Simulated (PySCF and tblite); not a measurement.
Values are calculated unless marked as measured or tabulated.
C₄H₉NO, numbered as in [CH3:1][CH:2]([CH3:3])[C:4]([NH2:5])=[O:6].

Geometries PBE0-D3(BJ)/def2-SVP; weights from B3LYP-D3(BJ)/def2-TZVP (IEF-PCM, chloroform) energies and GFN2-xTB thermal corrections, with symmetry numbers and mirror pairs. Conformers within 3 kcal/mol (GFN2-xTB free energy) were kept, 8 at most. (PySCF 2.14, tblite 0.8.)

Rotational constants are equilibrium values for the commonest isotopes; dipoles come from the energy level named and are polarised by its solvent model.

Torsions listed: C1–C2–C4–O6, O6–C4–N5–H5. Of a mirror pair one member is shown.

```
conformer        shape   symmetry  weight %
        1   44°, -179°  C1 (pair)      81.5
        2  -99°, -177°  C1 (pair)      18.5
```

Sets of constants, in random order:

```
set  A (MHz)  B (MHz)  C (MHz)  abs μa (D)  abs μb (D)  abs μc (D)
  P     4830     2768     2443        2.75        2.91        2.47
  Q     4926     2786     2434        0.14        3.40        3.19
```

**Question.** Match each set to its conformer.

**Answer.** P is conformer 2, Q is conformer 1.

The run behind this (15 atoms in its input) took 77 s of wall time on one thread of Arm Neoverse V2. The host was shared with other jobs, which can slow a run.
